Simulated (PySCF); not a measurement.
Spectrum to structure. The calculation used TDDFT PBE0/def2-SVPD, vertical, gas phase, core orbitals frozen in the response in PySCF. Geometries: PBE0-D3(BJ)/def2-SVP, one conformer each.

```csv
state,λ (nm),f
S1,278.7,0.036
S2,201.7,0.060
S3,195.2,0.036
S4,189.1,0.180
S5,176.4,0.049
S6,173.9,0.016
S7,171.8,0.032
S8,166.5,0.022
S9,158.0,0.048
S10,151.8,0.087
```

Triplets computed (Tamm–Dancoff): 3.49, 4.43, 4.74, 6.17 eV.

Task: Which candidate is it? All have the formula C4H7N.
A. `CC1=N[C@H]1C`
B. `N#CC(C)C`
C. `N(/C=C)=C/C`

Result: C. Its S1, at 4.45 eV, is the lowest among the candidates; the nearest of the others has S1 at 5.28 eV. S1 is HOMO→LUMO (89%). Löwdin shares by element: HOMO carbon 54% or more, nitrogen 32%; LUMO carbon 52% or more, nitrogen 26% (atoms not listed hold the other 22%). At the same level the other candidates give, for their lowest levels:
- `CC1=N[C@H]1C`: 235 nm (f 0.000); 180 nm (f 0.019); 173 nm (f 0.072); 162 nm (f 0.009); 161 nm (f 0.003); T1 4.55 eV; HOMO -7.34, LUMO -0.08 eV
- `CC(C)C#N`: 161 nm (f 0.000); 155 nm (f 0.002); 154 nm (f 0.012); 144 nm (f 0.034); 142 nm (f 0.028); T1 6.26 eV; HOMO -9.25, LUMO 0.25 eV

Conformer computed: `[CH2:1]=[CH:2]/[N:3]=[CH:4]\[CH3:5]`: C1–C2–N3–C4 65°.

Run times: 3 timed runs behind this (TDDFT PBE0/def2-SVPD; inputs of 12 atoms) needed 26 to 76 s of wall time each, on one thread of Intel Xeon 6975P-C (where recorded). Some hosts were shared with other jobs.
